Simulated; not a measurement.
`FC(F)=CCl` and `FC=C(F)F` differ in one atom or group.

PBE0-D4/def2-TZVP geometries, multiplicity 1.

```csv
property,`FC(F)=CCl`
LUMO energy (PBE0/def2-TZVPP) / eV,0.18
HOMO–LUMO gap (B3LYP/def2-TZVPP) / eV,7.10
HOMO–LUMO gap (PBE0/def2-TZVPP) / eV,7.60
"ideal-gas entropy at 298 K and 1 bar (rigid rotor, harmonic PBE0-D4/def2-TZVP) / J/(mol·K)",302
LUMO energy (ωB97M-V/def2-TZVPP) / eV,2.42
size of the dipole moment (PBE/def2-TZVPP) / D,0.90
```

Question: What does the change do to each property? (An estimate is asked.)

Answer: the program gave:
| property | `FC=C(F)F` | shift |
| --- | --- | --- |
| LUMO energy (PBE0/def2-TZVPP) / eV | 0.60 | 0.42 |
| HOMO–LUMO gap (B3LYP/def2-TZVPP) / eV | 7.63 | 0.53 |
| HOMO–LUMO gap (PBE0/def2-TZVPP) / eV | 8.16 | 0.56 |
| ideal-gas entropy at 298 K and 1 bar (rigid rotor, harmonic PBE0-D4/def2-TZVP) / J/(mol·K) | 292 | -10 |
| LUMO energy (ωB97M-V/def2-TZVPP) / eV | 2.85 | 0.43 |
| size of the dipole moment (PBE/def2-TZVPP) / D | 1.09 | 0.19 |

With PBE0 the HOMO falls by 0.14 eV and the LUMO rises by 0.42 eV, so the gap widens by about 0.56 eV. PBE moves the HOMO by -0.02 eV and ωB97M-V by -0.23 eV. Dipoles are sizes alone; their direction can turn.

B3LYP here is the variant with VWN-RPA as its local correlation; programs differ in this.

Positive LUMOs are unbound, so they and the gaps depend on the basis.

Wall times of runs on species here (6 atoms): PBE0-D4/def2-TZVPP single point (2 runs), 1.4 to 1.7 s each; B97M-V/def2-TZVPP single point (2 runs), 2.9 to 3.8 s each; PBE0-D4/def2-TZVP relaxation (2 runs), 12 to 15 s each; PBE0-D4/def2-TZVP vibrational analysis (2 runs), 42 to 53 s each. They ran on 2 to 4 threads of Intel Xeon Platinum 8488C (where recorded). Some hosts were shared with other jobs. The program was a development build.
